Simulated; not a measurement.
Input:

Input:
```yaml
crystal:
  periodic: [false, false, false]
  atoms:
    - {symbol: C, position_ang: [-0.01831353, -0.22571553, 1.21152738]}
    - {symbol: N, position_ang: [-0.01645639, 0.58055635, 0.00241189]}
    - {symbol: C, position_ang: [-0.04281511, -0.21633908, -1.21261938]}
    - {symbol: H, position_ang: [0.79457957, -0.96984525, 1.25371388]}
    - {symbol: H, position_ang: [0.06101238, 0.42028397, 2.08676885]}
    - {symbol: H, position_ang: [-0.96384423, -0.76890494, 1.28362309]}
    - {symbol: H, position_ang: [0.79201558, 1.18956731, -0.00340397]}
    - {symbol: H, position_ang: [0.76900106, -0.96005667, -1.27698220]}
    - {symbol: H, position_ang: [0.01885451, 0.43641726, -2.08426242]}
    - {symbol: H, position_ang: [-0.98965234, -0.75902850, -1.26978846]}
basis:
  gaussian:
    orbitals: def2-TZVPD
hamiltonian:
  xc: {name: wB97X-V}
total_charge: 1
magnetization: {spin_polarized: true, initial_magnetization: 1}
```

Q: Which total energy does the run end on?

A: -134.84540 Eh (wB97X-V/def2-TZVPD). The basis has 174 functions.

This state (charge 1, doublet) is run at the relaxed geometry of the species with charge 0 and multiplicity 1.
